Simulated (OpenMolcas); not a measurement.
# AlNH3 (SMILES [NH2][AlH]): a chain of runs, part 3 of 4

OpenMolcas 26.06.

## Step 5: An energy scan at SC-NEVPT2(3,3)/ANO-R1 (sfX2C, pt2 variant SC-NEVPT2) (run 4)

step4.inp

```
>>> COPY $CurrDir/step2.RasOrb $Project.RasOrb
>>> ForEach K in (1, 2, 3, 4, 5, 6, 7, 8, 9)

&gateway
  coord = $CurrDir/point$K.xyz
  basis = ANO-R1
  group = NoSym

&seward

&rasscf
  fileorb = $Project.RasOrb
  spin = 2
  nactel = 3 0 0
  inactive = 10
  ras2 = 3
  orblisting = Nothing
  orbappear = Compact

&caspt2
  sc-nevpt2
  frozen = 6
>>> EndDo
```

On the command line:

```sh
$ export MOLCAS_MEM=1860
$ pymolcas step4.inp > step4.log
```

Log:

```text
--- Start Module: gateway ---

                                              &GATEWAY

                       available to each process: 1.9 GB of memory, 1 thread

++    Symmetry information:
      ---------------------

                    Character Table for C1

                             E
                    a        1  x, y, xy, Rz, z, xz, Ry, yz, Rx, I
--

++    Basis set information:
      ----------------------

      Basis set label: N.ANO-R...3S2P1D.

      Electronic valence basis set:
      ------------------
      Associated Effective Charge   7.000000 au
      Associated Actual Charge      7.000000 au
      Nuclear Model: Finite nucleus - Gaussian distribution
        Gaussian exponent, Xi/bohr**(-2):  6.28656E+08

      Shell  nPrim  nBasis  Cartesian Spherical Contaminant
         s      13       3        X
         p       8       2        X
         d       4       1                 X

      Basis set label: AL.ANO-R...4S3P1D.

      Electronic valence basis set:
      ------------------
      Associated Effective Charge  13.000000 au
      Associated Actual Charge     13.000000 au
      Nuclear Model: Finite nucleus - Gaussian distribution
        Gaussian exponent, Xi/bohr**(-2):  4.43360E+08

      Shell  nPrim  nBasis  Cartesian Spherical Contaminant
         s      16       4        X
         p      11       3        X
         d       7       1                 X

      Basis set label: H.ANO-R...2S1P.

      Electronic valence basis set:
      ------------------
      Associated Effective Charge   1.000000 au
      Associated Actual Charge      1.000000 au
      Nuclear Model: Finite nucleus - Gaussian distribution
        Gaussian exponent, Xi/bohr**(-2):  2.12482E+09

      Shell  nPrim  nBasis  Cartesian Spherical Contaminant
         s       7       2        X
         p       4       1        X
--

++    Molecular structure info:
      -------------------------

                    ************************************************
                    **** Cartesian Coordinates / bohr, angstrom ****
                    ************************************************

     Center  Label                x              y              z                     x              y              z
        1      N1              -0.039968      -0.965888       0.320617             -0.021150      -0.511126       0.169663
        2      AL2              1.580945       1.575843       0.228279              0.836600       0.833900       0.120800
        3      H3               0.460999      -2.561762       1.228441              0.243950      -1.355626       0.650063
        4      H4              -1.728816      -1.196435      -0.534484             -0.914850      -0.633126      -0.282837
        5      H5               0.362449       3.857687      -1.351910              0.191800       2.041400      -0.715400

                    ***************************************
                    *    InterNuclear Distances / bohr    *
                    ***************************************

               1 N1            2 AL2           3 H3            4 H4            5 H5
    1 N1       0.000000
    2 AL2      3.016004        0.000000
    3 H3       1.903136        4.401633        0.000000
    4 H4       1.906976        4.384273        3.125270        0.000000
    5 H5       5.121148        3.031261        6.919339        5.530436        0.000000

                    *******************************************
                    *    InterNuclear Distances / angstrom    *
                    *******************************************

               1 N1            2 AL2           3 H3            4 H4            5 H5
    1 N1       0.000000
    2 AL2      1.596000        0.000000
    3 H3       1.007096        2.329244        0.000000
    4 H4       1.009128        2.320057        1.653822        0.000000
    5 H5       2.709995        1.604074        3.661556        2.926581        0.000000

                    **************************************
                    *    Valence Bond Angles / degree    *
                    **************************************
                          Atom centers                 Phi
                      3 H3       1 N1       4 H4       110.22
--

            Nuclear Potential Energy             49.74067971 au

--- Stop Module: gateway /rc=_RC_ALL_IS_WELL_ ---

--- Start Module: seward ---

                                              &SEWARD

                       available to each process: 1.9 GB of memory, 1 thread

               SEWARD will generate:
                  Multipole Moment integrals up to order  2
                  Kinetic Energy integrals
                  Nuclear Attraction integrals (finite nuclei - Gaussian type)
                  One-Electron Hamiltonian integrals
                  Velocity integrals
                  Relativistic X2C integrals
                  Orbital angular momentum around (  0.9358   0.6611   0.2269 )
                  Velocity quadrupole around (  0.9358   0.6611   0.2269 )
                  Atomic mean-field integrals
                  Two-Electron Repulsion integrals

                   Integrals are discarded if absolute value <: 1.00E-14
                   Integral cutoff threshold is set to       <: 1.00E-16

            Nuclear Potential Energy             49.74067971 au

      Basis set specifications :
      Symmetry species         a
      Basis functions           47

--- Stop Module: seward /rc=_RC_ALL_IS_WELL_ ---
--- Module seward spent 3 seconds ---

--- Start Module: rasscf ---

                                              &RASSCF

[... 85 lines left out ...]
                                         RASSCF iterations: Energy and convergence statistics
[... 22 lines left out ...]
      conf/sym  111     Coeff  Weight
[... 24 lines left out ...]
      Final state energy(ies):
[... 100 lines left out ...]
      Spin density orbitals for root   1 are written to the SPDORB.1 file
[... 93 lines left out ...]
      Reference energy:        -298.5667413269
[... 16 lines left out ...]
      Total energy:            -298.7754819617
[... 261 lines left out ...]
      Convergence after 12 iterations
[... 16 lines left out ...]
      Natural orbitals and occupation numbers for root  1
[... 23 lines left out ...]
::    RASSCF root number  1 Total energy:   -298.58705328
[... 109 lines left out ...]
 ###    WARNING: User changed nr of frozen orbitals.                         ###
[... 84 lines left out ...]
      Total energy:            -298.7969665403
[... 15 lines left out ...]
      Reference weight:           0.93266
[... 267 lines left out ...]
      Note: transformation to natural orbitals
[... 12 lines left out ...]
      *                                                    Final results                                                     *
[... 20 lines left out ...]
      Von Neumann Entropy (Root   1) =  0.57092
[... 152 lines left out ...]
      Imaginary shift                            0.00
[... 40 lines left out ...]
      Reference weight:           0.92955
[... 27 lines left out ...]
::    SC-NEVPT2 Root  1     Total energy:   -298.78706512
[... 256 lines left out ...]
      printout of CI-coefficients larger than  0.05 for root  1
[... 12 lines left out ...]
++    Final optimization conditions:
[... 46 lines left out ...]
      Dipole Moment (debye):
[... 141 lines left out ...]
 Compute H0 matrices for state    1
[... 29 lines left out ...]
  FINAL SC-NEVPT2 RESULT:
[... 188 lines left out ...]
      Nuclear repulsion energy =   36.19782495
[... 89 lines left out ...]
      energy=    -298.488839
[... 17 lines left out ...]
      RASSCF energy for state  1                   -298.48883936
[... 107 lines left out ...]
      Natural orbitals for root   1 are written to the RASORB.1 file
[... 92 lines left out ...]
  FINAL PC-NEVPT2 RESULT:
[... 15 lines left out ...]
      Reference energy:        -298.4888393607
[... 254 lines left out ...]
                                         RASSCF iterations: Energy and convergence statistics
[... 22 lines left out ...]
      conf/sym  111     Coeff  Weight
[... 24 lines left out ...]
      Final state energy(ies):
[... 100 lines left out ...]
      Spin density orbitals for root   1 are written to the SPDORB.1 file
[... 93 lines left out ...]
      Reference energy:        -298.4946839250
[... 16 lines left out ...]
      Total energy:            -298.6773198736
[... 261 lines left out ...]
      Convergence after 13 iterations
[... 16 lines left out ...]
      Natural orbitals and occupation numbers for root  1
[... 23 lines left out ...]
::    RASSCF root number  1 Total energy:   -298.49578990
[... 109 lines left out ...]
 ###    WARNING: User changed nr of frozen orbitals.                         ###
[... 84 lines left out ...]
      Total energy:            -298.6771872789
[... 15 lines left out ...]
      Reference weight:           0.94143
[... 267 lines left out ...]
      Note: transformation to natural orbitals
[... 12 lines left out ...]
      *                                                    Final results                                                     *
[... 20 lines left out ...]
      Von Neumann Entropy (Root   1) =  0.68298
[... 154 lines left out ...]
      Imaginary shift                            0.00
[... 40 lines left out ...]
      Reference weight:           0.94175
[... 27 lines left out ...]
::    SC-NEVPT2 Root  1     Total energy:   -298.67651940
[... 256 lines left out ...]
      printout of CI-coefficients larger than  0.05 for root  1
[... 12 lines left out ...]
++    Final optimization conditions:
[... 46 lines left out ...]
      Dipole Moment (debye):
[... 7 lines left out ...]
                  XX=  6.6121E-01              XY=  1.1788E+01              XZ= -2.5999E+00              YY=  5.1169E+00
                  YZ=  3.4197E+00              ZZ= -5.7781E+00
--

      Mulliken spin population analysis for root number:  1
      ---------------------------------------------------

++    Molecular charges:
      ------------------

      Mulliken spin population per centre
      ---------------------------

                N1      AL2     H3      H4      H5
      Total    0.9715  0.0000  0.0142  0.0143 -0.0000

      Total electronic spin=    1.000000
--

      LoProp population analysis for root number:  1
      -----------------------------------------------

++    LoProp analysis:
      ----------------

++    Static properties:
      ------------------

      LoProp Charges per center

                   N1       AL2      H3       H4       H5
      Nuclear      7.0000  13.0000   1.0000   1.0000   1.0000
      Electronic  -7.6845 -12.7815  -0.6553  -0.6585  -1.2202

      Total       -0.6845   0.2185   0.3447   0.3415  -0.2202
--

      Natural Bond Order analysis for root number:  1

++    Natural Bond Order analysis
      ---------------------------
      Based on LoProp computed density
      -------------------------------------------------------------------------------------
      Atom A       Atom B       Bond Order
        AL2          H5             0.835
      -------------------------------------------------------------------------------------
      NBO located      1.671 electrons involved in    1 bonds.
      NBO located      0.998 non-bonded electrons on atom N1
      NBO located      0.995 non-bonded electrons on atom AL2
      NBO located      0.999 non-bonded electrons on atom AL2
      NBO located      1.000 non-bonded electrons on atom AL2
      NBO located      1.000 non-bonded electrons on atom AL2
      NBO located      0.999 non-bonded electrons on atom AL2
      The remaining    4.760 electrons are to be considered as diffuse
--

--

      Average orbitals are written to the RASORB file
      Natural orbitals for root   1 are written to the RASORB.1 file
      Spin density orbitals for root   1 are written to the SPDORB.1 file

--- Stop Module: rasscf /rc=_RC_ALL_IS_WELL_ ---
--- Module rasscf spent 1 second ---

--- Start Module: caspt2 ---

                                              &CASPT2

                       available to each process: 1.9 GB of memory, 1 thread

 ###############################################################################
 ###    WARNING: User changed nr of frozen orbitals.                         ###
 ###############################################################################

++    Wave function specifications:
      -----------------------------

      Number of closed shell electrons           8
      Number of electrons in active shells       3
      Max number of holes in RAS1 space          0
      Max number of electrons in RAS3 space      0
      Number of inactive orbitals                4
      Number of active orbitals                  3
      Number of secondary orbitals              34
      Spin quantum number                      0.5
      State symmetry                             1
      Number of CSFs                             8
      Number of CASSCF root(s) available         1
      NEVPT2 state passed to geometry opt.       1
      A file JOBMIX will be created
      This is a CASSCF or RASSCF reference function
--

++    Orbital specifications:
      -----------------------

      Symmetry species                           1
                                                 a
      Frozen orbitals                            6
      Inactive orbitals                          4
      Active orbitals                            3
      Secondary orbitals                        34
      Deleted orbitals                           0
      Number of basis functions                 47
--

++    NEVPT2 specifications:
      ----------------------

      Type of calculation                        SS-NEVPT2
      Internal contraction for energies          partially and strongly contracted
                                                 (PC-NEVPT2 and SC-NEVPT2)
      Denominator threshold for SC-NEVPT2        1.00E-09
      Fock operator                              state-specific
      0th-order Hamiltonian                      DYALL
      IPEA shift                                 0.00
      Real shift                                 0.00
      Imaginary shift                            0.00
      The input orbitals will be transformed to quasi-canonical
--

--------------------------------------------------------------------------------
 Estimated memory requirements:
  POLY3 :                   250248
  RHS:                      267648
  SIGMA :                   278560
  PRPCTL:                        0
 Available workspace:    232489406

++ NEVPT2 computation for group   1

********************************************************************************
 Multi-State initialization phase begins for group   1
--------------------------------------------------------------------------------
********************************************************************************
 Compute H0 matrices for state    1
--------------------------------------------------------------------------------
--------------------------------------------------------------------------------
 H0 matrices have been computed.

********************************************************************************
  NEVPT2 EQUATION SOLUTION
--------------------------------------------------------------------------------

  Total nr of NEVPT2 parameters:
   Before reduction:       33625
   After  reduction:       29879

 Variance of |WF0>:       0.6205659469
-----------------------------------------------------------------------------------------------------------------------------

  FINAL PC-NEVPT2 RESULT:

      Reference energy:        -298.4954329551
      E2 (Non-variational):      -0.1802877046
      E2 (Variational):          -0.1802877046
      Total energy:            -298.6757206597
      Residual norm:              0.0000000000
      Reference weight:           0.94193

      Contributions to the PC-NEVPT2 correlation energy
      Active & Virtual Only:         -0.0051029723
      One Inactive Excited:          -0.0465691635
      Two Inactive Excited:          -0.1286155688

  FINAL SC-NEVPT2 RESULT:

      Reference energy:        -298.4954329551
      E2 (Non-variational):      -0.1802875139
      E2 (Variational):          -0.1802875139
      Total energy:            -298.6757204690
      Residual norm:              0.0000000000
      Reference weight:           0.94193

      Contributions to the SC-NEVPT2 correlation energy
      Active & Virtual only:         -0.0051029732
      One Inactive Excited:          -0.0465689701
      Two Inactive Excited:          -0.1286155705

   (Skip denominator check etc. with SC-NEVPT2 wavefunction)

   (Skipping property calculation,
    use PROP keyword to activate)
--

  Total SC-NEVPT2 energies:
::    SC-NEVPT2 Root  1     Total energy:   -298.67572047

  A NEW JOBIPH FILE NAMED 'JOBMIX' IS PREPARED.
********************************************************************************
--- Stop Module: caspt2 /rc=_RC_ALL_IS_WELL_ ---

>>> END FOREACH

.##################.
.# Happy landing! #.
.##################.

    Timing: Wall=54.49 User=46.68 System=7.66
```

Wall time 55 s (1 thread of Intel Xeon Platinum 8259CL at 2.50GHz (Skylake/Cascade Lake), shared host); peak memory 0.39 GiB.

The scan, from its lowest point:

```csv
Al2–N1 (Å),energy (kJ/mol)
1.596,54.8
1.774,0.0
1.951,24.4
2.217,117.6
2.572,261.9
3.015,312.6
3.547,312.9
4.257,314.7
5.321,316.8
```

[end of part 3 of 4]
